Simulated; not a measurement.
# C4H7NO (2-methyloxazoline) at r2SCAN/cc-pVDZ

What is the energy change on altering one bond length of C4H7NO (2-methyloxazoline) at r2SCAN/cc-pVDZ? 

The calculation is run with an electronic-structure code.

65 further runs of the same task are left out: 65 set aside as unsound or not needed. Runs told in other sessions of the task aren't counted.

## (1) The system as given

C4H7NO: 13 atoms, total charge 0, spin state singlet. As SMILES, `CC1=NCCO1`. The shape is that of a PBE0-D4/def2-TZVP optimisation.

Bond lengths: C1–C2 1.480 Å, C2–N3 1.265 Å, N3–C4 1.458 Å, C4–C5 1.539 Å, C2–O6 1.357 Å, C5–O6 1.435 Å, C1–H7 1.087 Å, C1–H8 1.092 Å, C1–H9 1.092 Å, C4–H10 1.093 Å, C4–H11 1.093 Å, C5–H12 1.092 Å, C5–H13 1.092 Å. Some angles: C1–C2–N3 126.6°, C1–C2–O6 114.9°, N3–C2–O6 118.5°, C2–N3–C4 106.8°, N3–C4–C5 104.8°, C4–C5–O6 103.8°, C2–O6–C5 106.1°, C2–C1–H7 109.6°, C2–C1–H8 110.1°, C2–C1–H9 110.1°.

## (2) The energy at r2SCAN/cc-pVDZ

Input file in.yaml:

```yaml
crystal:
  periodic: [false, false, false]
  atoms:
    - {symbol: C, position_ang: [-1.359820, -0.816450, 1.439010]}
    - {symbol: C, position_ang: [-0.377510, -0.344290, 0.437550]}
    - {symbol: N, position_ang: [0.524080, -1.035830, -0.117470]}
    - {symbol: C, position_ang: [1.239190, -0.145560, -1.023300]}
    - {symbol: C, position_ang: [0.543370, 1.217660, -0.863660]}
    - {symbol: O, position_ang: [-0.484280, 0.966720, 0.105630]}
    - {symbol: H, position_ang: [-1.197090, -1.872220, 1.640680]}
    - {symbol: H, position_ang: [-2.375960, -0.662720, 1.069020]}
    - {symbol: H, position_ang: [-1.258220, -0.243200, 2.363190]}
    - {symbol: H, position_ang: [2.297590, -0.110470, -0.751630]}
    - {symbol: H, position_ang: [1.180300, -0.529250, -2.045330]}
    - {symbol: H, position_ang: [0.070050, 1.576310, -1.779680]}
    - {symbol: H, position_ang: [1.198290, 1.999320, -0.474030]}
basis:
  gaussian: {orbitals: cc-pVDZ}
hamiltonian: {xc: r2scan}
accuracy: high
output: {orbitals: {seedname: orbitals}}
```

On the command line:

```
$ dft run in.yaml --threads 1 --pin off --max-ram 3480MiB --events-out events.jsonl --progress --plain --runs-dir runs
```

Log:

```text
Warning: RAYON_NUM_THREADS=1 ignored (pool sized by the plan → 1); use --threads N
Functional definition: r2SCAN
  name "r2SCAN"
  parameter k0 = 0.174
  parameter k1 = 0.065
  parameter a1 = 4.9479
  exchange = r2scan_x(k0 = k0, k1 = k1, a1 = a1)
  correlation = r2scan_c
2940 factors; integrals over basis functions are off by at most 3.4e-9 eV
mean field evaluation 1: about -7786.8180 eV, gradient 5.9e1 eV
mean field evaluation 2: about -7780.4391 eV, gradient 7.8e1 eV
mean field evaluation 4: about -7794.9474 eV, gradient 4.8e0 eV
mean field evaluation 8: about -7794.9927 eV, gradient 6.2e-1 eV
mean field evaluation 16: about -7794.9935 eV, gradient 8.9e-5 eV
mean field -7794.99351147 eV, -286.4607279102 hartree, gradient 2.3e-8 eV, S^2 0.000000; 0 other end points of the search recorded, 0 dependent functions left out
reference -7794.99351228 eV, -286.4607279401 hartree; 23, 23 occupied and 96, 96 virtual orbitals, 2940 factors
Total energy: -7794.99351228 eV, -286.4607279401 hartree
```

Run time: 20 s. Hardware: 1 thread of Arm Neoverse V2, shared host; peak memory 0.48 GiB.

## (3) The distorted shape

Input file run.yaml:

```yaml
crystal:
  periodic: [false, false, false]
  atoms:
    - {symbol: C, position_ang: [-1.330375, -0.624605, 1.950025]}
    - {symbol: C, position_ang: [-0.348065, -0.152445, 0.948565]}
    - {symbol: N, position_ang: [0.553525, -0.843985, 0.393545]}
    - {symbol: C, position_ang: [1.268635, 0.046285, -0.512285]}
    - {symbol: C, position_ang: [0.572815, 1.409505, -0.352645]}
    - {symbol: O, position_ang: [-0.454835, 1.158565, 0.616645]}
    - {symbol: H, position_ang: [-1.167645, -1.680375, 2.151695]}
    - {symbol: H, position_ang: [-2.346515, -0.470875, 1.580035]}
    - {symbol: H, position_ang: [-1.228775, -0.051355, 2.874205]}
    - {symbol: H, position_ang: [2.327035, 0.081375, -0.240615]}
    - {symbol: H, position_ang: [1.180300, -0.529250, -2.045330]}
    - {symbol: H, position_ang: [0.099495, 1.768155, -1.268665]}
    - {symbol: H, position_ang: [1.227735, 2.191165, 0.036985]}
basis:
  gaussian:
    orbitals: cc-pVDZ
hamiltonian:
  xc: r2scan
accuracy: high
output: {orbitals: {seedname: orbitals}}
```

On the command line:

```
$ dft run run.yaml --threads 1 --pin off --max-ram 3480MiB --events-out events.jsonl --progress --plain --runs-dir runs
```

Log:

```text
Warning: RAYON_NUM_THREADS=1 ignored (pool sized by the plan → 1); use --threads N
Functional definition: r2SCAN
  name "r2SCAN"
  parameter k0 = 0.174
  parameter k1 = 0.065
  parameter a1 = 4.9479
  exchange = r2scan_x(k0 = k0, k1 = k1, a1 = a1)
  correlation = r2scan_c
2939 factors; integrals over basis functions are off by at most 3.4e-9 eV
mean field evaluation 1: about -7784.5773 eV, gradient 5.9e1 eV
mean field evaluation 2: about -7775.4407 eV, gradient 8.2e1 eV
mean field evaluation 4: about -7793.0727 eV, gradient 6.5e0 eV
mean field evaluation 8: about -7793.1668 eV, gradient 6.0e-1 eV
mean field evaluation 16: about -7793.1677 eV, gradient 1.5e-4 eV
mean field -7793.16766050 eV, -286.3936291245 hartree, gradient 4.4e-8 eV, S^2 0.000000; 0 other end points of the search recorded, 0 dependent functions left out
reference -7793.16766133 eV, -286.3936291553 hartree; 23, 23 occupied and 96, 96 virtual orbitals, 2939 factors
Total energy: -7793.16766133 eV, -286.3936291553 hartree
```

It took 21 s on 1 thread of Arm Neoverse V2, shared host; peak memory 0.47 GiB.

## (4) Results

Level: r2SCAN/cc-pVDZ.

| quantity | value |
| --- | --- |
| first shape: total energy | -286.46073 Eh |
| first shape: HOMO energy | -5.72 eV |
| first shape: LUMO energy | 0.22 eV |
| first shape: HOMO–LUMO gap | 5.95 eV |
| distorted shape: total energy | -286.39363 Eh |
| distorted shape: HOMO energy | -5.78 eV |
| distorted shape: LUMO energy | -1.08 eV |
| distorted shape: HOMO–LUMO gap | 4.69 eV |
| energy change with the C4–H11 bond stretched from 1.093 to 1.640 Å | 1.826 eV |

**Reading.** With the C4–H11 bond stretched from 1.093 to 1.640 Å the energy rises by 1.83 eV (176 kJ/mol). The first shape isn't relaxed at this level, so the change isn't measured from a minimum.
